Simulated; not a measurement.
# CsCl-type CsI: Voigt–Reuss–Hill shear modulus by level of theory

No measured value is used here.

```
level (code)     value (GPa)  cell (Å³/atom)
---------------  -----------  --------------
LDA            10.1           42.64
PBE            5.47           50.79
r²SCAN         7.44           49.01
PBE0              …           49.59
```

### Question
Fill in the missing entries.

### Answer

- PBE0, value (GPa): 6.22

Each level is taken at its own relaxed cell. Cutoffs differ between the levels. The program's density-functional and Hartree–Fock values are scalar-relativistic unless marked +SOC, with PAW data made under PBE.
